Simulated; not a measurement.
Reaction: CH5N (SMILES CN) → CH3 (SMILES [CH3], doublet) + NH2 (SMILES [NH2], doublet) (the C-N bond breaks)
Each species at its own B3LYP-D3(BJ)/def2-TZVP minimum.

Total energies in hartree. Open shells are spin-unrestricted; no spin-orbit coupling. Cores are frozen in correlated methods. No relativity.

| species | HF/cc-pVTZ | CCSD(T)/cc-pVTZ | HF/cc-pVQZ | CCSD(T)/cc-pVQZ | CCSD(T)/cc-pVDZ | CCSDT(Q)/cc-pVDZ |
|---|---|---|---|---|---|---|
| 1: CH5N (SMILES CN) | -95.25314 | -95.69657 | -95.26063 | -95.72773 | -95.58581 | -95.58689 |
| 2: CH3 (SMILES [CH3], doublet) | -39.57748 | -39.76098 | -39.58026 | -39.77245 | -39.71583 | -39.71634 |
| 3: NH2 (SMILES [NH2], doublet) | -55.58579 | -55.79359 | -55.59045 | -55.81078 | -55.73272 | -55.73328 |

Problem. Work out the bond dissociation energy (enthalpy at 298 K, B3LYP-D3(BJ) rigid-rotor harmonic-oscillator terms) in kJ/mol: take Hartree-Fock from cc-pVQZ, extrapolate the CCSD(T) correlation energy as X^-3 (X = 3, 4), and add CCSDT(Q) - CCSD(T) in cc-pVDZ. The further terms named in the bracket sum to -0.01176 hartree. 1 hartree = 2625.5 kJ/mol.

Solution. 
Species 1: correlation (64·(-0.46710) - 27·(-0.44343))/37 = -0.48437; step -0.00108; E1 = -95.26063 + (-0.48437) + (-0.00108) = -95.74608
Species 2: correlation (64·(-0.19219) - 27·(-0.18350))/37 = -0.19853; step -0.00051; E2 = -39.58026 + (-0.19853) + (-0.00051) = -39.77930
Species 3: correlation (64·(-0.22033) - 27·(-0.20780))/37 = -0.22947; step -0.00056; E3 = -55.59045 + (-0.22947) + (-0.00056) = -55.82048
-1·E1 +1·E2 +1·E3 -0.01176 = 0.13454 hartree = 353.2 kJ/mol.
